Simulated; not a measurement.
One composition, many first guesses: [water]+. Multiplicity 2 throughout.

Atoms are numbered as in this geometry, which each start damages in one way:

```xyz
3

O      0.0070     0.3790     0.0000
H     -0.7759    -0.1753     0.0000
H      0.7689    -0.2037     0.0000
```
Charge +1, spin multiplicity 2.

Level of theory: frozen-core CCSD(T)/def2-TZVP, unrestricted.

```tsv
	start	first stationary point	final structure	point group	ΔE (kcal/mol)
A	bond O1-H3 stretched by 1.4 A	minimum	same bonds	C2v	0.0
B	all coordinates scaled by 1.25	minimum	same bonds	C2v	0.0
C	all coordinates scaled by 0.88	minimum	same bonds	C2v	0.0
D	bond O1-H2 stretched by 0.9 A	minimum	same bonds	C2v	0.0
```

ΔE is the electronic energy of the final structure above the lowest one found. Bonds are judged by distance (1.2 times the sum of covalent radii, 1.32 for bridging hydrogen, 1.5 where pieces are held stiffly; atoms across a flat four-ring of two O, N, S or halogen bridges, and doubly bridged s-block atoms, are not joined). A few starts can't show that the lowest structure is among them.
